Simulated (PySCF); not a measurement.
C$_{3}$H$_{6}$Cl (SMILES [CH2-]CCCl), charge -1, singlet, at the geometry of the source list (in this run its highest filled SCF level lies above zero, so its values depend strongly on the basis, on diffuse functions most of all). Base run: PySCF with BHANDHLYP/6-31G, TDA.

The PySCF input:
```python
from pyscf import gto, scf, dft, tdscf

mol = gto.Mole()
mol.atom = '''
    C     0.04979000   -0.68414400    0.00000000
    C     1.52274800   -0.28696800    0.00000000
    C    -0.84283900    0.54112100    0.00000000
    H    -0.17910800   -1.29391700    0.87920100
    H    -0.17910800   -1.29391700   -0.87920100
    Cl   -2.57564900    0.09794300    0.00000000
    H     1.77204300    0.30590400   -0.88473000
    H     1.77204300    0.30590400    0.88473000
    H    -0.66995800    1.15403600    0.88646000
    H    -0.66995800    1.15403600   -0.88646000
'''
mol.basis = '6-31g'
mol.charge = -1
mol.verbose = 4
mol.build()

mf = dft.RKS(mol)
mf.xc = 'bhandhlyp'
mf.kernel()
td = mf.TDA()
td.nstates = 5
td.kernel()
td.analyze()
```

Variants of this job, named by their change:

| change | first excitation (eV) | oscillator strength of the first | second (eV) | core-seconds (rough) |
|---|---|---|---|---|
| base | 4.23 | 0.207 | 4.98 | 20 |
| functional = camb3lyp | 4.03 | 0.199 | 4.70 | 40 |
| nstates = 2 | 4.23 | 0.207 | 4.98 | 20 |
| functional = m062x | 4.07 | 0.204 | 4.70 | 50 |
| conv_tol = 1e-3 | 4.23 | 0.207 | 4.98 | 20 |
| nstates = 15 | 4.23 | 0.207 | 4.98 | 30 |
| nstates = 10 | 4.23 | 0.207 | 4.98 | 40 |
| functional = wb97x | 4.28 | 0.199 | 5.07 | 50 |
| functional = b3lyp | 3.85 | 0.169 | 4.35 | 20 |
| functional = pbe0 | 4.01 | 0.239 | 4.51 | 20 |

An iterative solver can miss low states, so a row lists the states that it found.
